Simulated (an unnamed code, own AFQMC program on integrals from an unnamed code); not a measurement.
AFQMC on a folder of integrals that the unnamed code wrote.

```yaml
crystal:
  periodic: [false, false, false]
  atoms:
    - {symbol: C, position_ang: [-0.533384, -2.130760, 1.747123]}
    - {symbol: O, position_ang: [-0.334272, -0.936502, 1.084119]}
    - {symbol: Nb, position_ang: [-0.093154, 0.668816, 0.123369]}
    - {symbol: N, position_ang: [-0.974964, 0.578052, -1.643963]}
    - {symbol: O, position_ang: [0.766088, 2.328412, 0.399127]}
    - {symbol: H, position_ang: [0.429919, -2.608411, 2.001979]}
    - {symbol: H, position_ang: [-1.111118, -2.837863, 1.124988]}
    - {symbol: H, position_ang: [-1.089182, -1.972944, 2.689008]}
    - {symbol: H, position_ang: [-1.936548, 0.850668, -1.844451]}
    - {symbol: H, position_ang: [-0.545592, 0.244286, -2.506195]}
    - {symbol: H, position_ang: [1.143408, 3.205946, 0.374096]}
basis:
  gaussian: {orbitals: def2-SVP}
magnetization: {spin_polarized: true, initial_magnetization: 2}
correlation: {method: ccsd_t, electrons: outside_noble_gas, hamiltonian_folder: ham}
```

```sh
$ dft run in.yaml --threads 1 --pin off --events-out ev --progress --plain --max-ram 16896MiB --backend cuda --devices 0, --max-vram 18GiB
```

Options of the walk:

```
--method phaseless --trial cisd --walkers 700 --populations 10 --least-time 60 --time-step 0.005 --steps-per-block 50 --equilibration-blocks 40 --max-blocks 4000 --target-error 0.00034 --factor-cut 1e-05 --start spin_pure --seed 2956 --release-times 0.24,0.48,0.8,1.2 --release-step 0.04 --release-every 5 --taylor-order 6
```

Times are imaginary, in 1/Eh. The walk had a cap of 503 s. With eight or more populations the least sampling time is a fifth of least-time, and the error comes from their spread. Core potentials past Kr, no spin–orbit coupling.

Log:

```
orbitals 109  electrons 17 15  factors 946 of 1187
reference energy -301.81898004 Eh
CCSD correlation -0.83237825 Eh in 17 cycles, weight of the determinant in the CISD state 0.7595
energy of the start -302.650898 Eh
 block  time / (1/Eh)  mean weight  energy / Eh
     1     0.250  1.0005  -302.617330
     2     0.500  1.0005  -302.635820
     3     0.750  0.9995  -302.652290
     4     1.000  1.0002  -302.663014
     5     1.250  0.9990  -302.670672
    10     2.500  1.0007  -302.675082
    43    10.750  0.9994  -302.683445
    64    16.000  0.9997  -302.694042
    78    19.500  0.9992  -302.681870
   113    28.250  1.0010  -302.688314
   148    37.000  0.9992  -302.682668
   183    45.750  1.0001  -302.684023
   218    54.500  0.9994  -302.675889
   232    58.000  0.9999  -302.669568
   253    63.250  1.0017  -302.675512
   288    72.000  1.0017  -302.681346
   309    77.250  1.0004  -302.681984
error from the spread of 10 populations
released: time / (1/Eh)  energy / Eh  error  mean overlap
  0.24  -302.681568  0.001048  0.9962
  0.48  -302.681768  0.000657  0.9915
  0.80  -302.681160  0.001185  0.9821
  1.20  -302.680137  0.001721  0.9897
energy -302.681553 +/- 0.000605 Eh
(rows thinned)
```

The run passed its tests (sampling time, drift between the halves within three errors, error under three times the target), which doesn't prove that it has relaxed, ending at its cap on processor time.

Against this walk (error 16.5 meV) on the same determinant: CCSD(T) 117.0 meV higher. The error is statistical and leaves out the bias of the constraint. None of these is a sure reference here. Released to 0.80 1/Eh the energy moves by 11 ± 36 meV (both errors), within twice the noise.

Cautions: constraint bias not in the error; error above the target (16.5 against 9.3 meV); no spin-orbit coupling; outer-core shells of the metal frozen; higher spins were not checked.

The walk took 8.4 min on 1 × NVIDIA H100 80GB HBM3 with 2 threads of AMD EPYC 7R13 Processor (Zen 3) (shared host) (the card was shared). The log's last line is the phaseless energy.
